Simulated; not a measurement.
Input file for the program: U-CCSD(T)/cc-pVTZ on CHN (SMILES C#N), a point of a bond scan (R = 2.454 Å).

Input:
```yaml
crystal:
  periodic: [false, false, false]
  atoms:
    - {symbol: C, position_ang: [-0.00000000, -0.00000000, -0.49688465]}
    - {symbol: N, position_ang: [0.00000000, 0.00000000, 0.64927711]}
    - {symbol: H, position_ang: [0.00000000, 0.00000000, -2.95040326]}
basis:
  gaussian:
    orbitals: cc-pVTZ
correlation: {method: ccsd_t, electrons: outside_noble_gas}
scf: {omitted_lower_state_checks: [cluster_reference]}
magnetization: {spin_polarized: true, initial_magnetization: 0}
```

Output:

```
WARN dft: RAYON_NUM_THREADS=2 ignored (pool sized by the plan → 2); use --threads N
Functional definition: HF
these checks for a lower state are left out or cut short: cluster_reference
integrals: 0.07 GiB planned
428 factors; integrals over basis functions are off by at most 1.3e-3 eV
mean field: 0.11 GiB planned
mean field evaluation 1: about -2517.3116 eV, gradient 2.4e1 eV
mean field evaluation 2: about -2517.3152 eV, gradient 2.4e1 eV
mean field evaluation 4: about -2520.8420 eV, gradient 4.2e0 eV
mean field evaluation 8: about -2521.0963 eV, gradient 2.9e-1 eV
mean field evaluation 16: about -2521.0972 eV, gradient 2.3e-4 eV
mean field evaluation 32: about -2523.5675 eV, gradient 2.0e-6 eV
mean field evaluation 64: about -2522.6728 eV, gradient 1.7e-2 eV
mean field evaluation 96: about -2522.6686 eV, gradient 3.5e-1 eV
mean field evaluation 128: about -2521.0972 eV, gradient 2.3e-4 eV
mean field -2523.56753478 eV, -92.7393963677 hartree, gradient 2.0e-6 eV, S^2 1.223000; 10 other end points of the search recorded, 0 dependent functions left out
2 core orbitals not correlated
reference -2523.56753478 eV, -92.7393963677 hartree; 5, 5 occupied and 67, 67 virtual orbitals, 428 factors
second order -7.70552274 eV of doubles, -0.00000000 eV of singles
coupled cluster: 0.22 GiB planned
cycle   1  -7.69032473 eV  change    1.5e-2 eV  update   1.1e-1
cycle   2  -8.14684281 eV  change   -4.6e-1 eV  update   5.6e-2
cycle   3  -8.46446900 eV  change   -3.2e-1 eV  update   4.6e-2
cycle   4  -8.53291246 eV  change   -6.8e-2 eV  update   2.0e-2
cycle   5  -8.54854177 eV  change   -1.6e-2 eV  update   1.3e-2
cycle   6  -8.56853631 eV  change   -2.0e-2 eV  update   9.0e-3
cycle   7  -8.57860956 eV  change   -1.0e-2 eV  update   6.1e-3
cycle   8  -8.58784878 eV  change   -9.2e-3 eV  update   4.5e-3
cycle   9  -8.59355306 eV  change   -5.7e-3 eV  update   3.7e-3
cycle  10  -8.59898246 eV  change   -5.4e-3 eV  update   2.9e-3
cycle  11  -8.60235276 eV  change   -3.4e-3 eV  update   2.0e-3
cycle  12  -8.60372006 eV  change   -1.4e-3 eV  update   1.1e-3
cycle  13  -8.60478830 eV  change   -1.1e-3 eV  update   4.7e-4
cycle  14  -8.60512877 eV  change   -3.4e-4 eV  update   2.2e-4
cycle  15  -8.60504873 eV  change    8.0e-5 eV  update   9.3e-5
cycle  16  -8.60492683 eV  change    1.2e-4 eV  update   4.3e-5
cycle  17  -8.60485788 eV  change    6.9e-5 eV  update   2.1e-5
cycle  18  -8.60480938 eV  change    4.9e-5 eV  update   9.1e-6
cycle  19  -8.60478940 eV  change    2.0e-5 eV  update   3.3e-6
cycle  20  -8.60478405 eV  change    5.4e-6 eV  update   1.1e-6
coupled cluster: 0.22 GiB planned
perturbative correction -0.51693275 eV, -0.0189969281 hartree
WARN: the results are in doubt because among natural orbitals full CI differs from the method by -0.234 eV
Total energy: -2532.68925158 eV, -93.0746132770 hartree
In doubt: among natural orbitals full CI differs from the method by -0.234 eV
Checks for a lower state left out: cluster_reference
```

The calculation finished and met its thresholds. Its determinant has ⟨S²⟩ = 1.22, a mixture of spin states.

Warnings raised: large difference.

Cost: about 7 core-seconds (a rough figure).
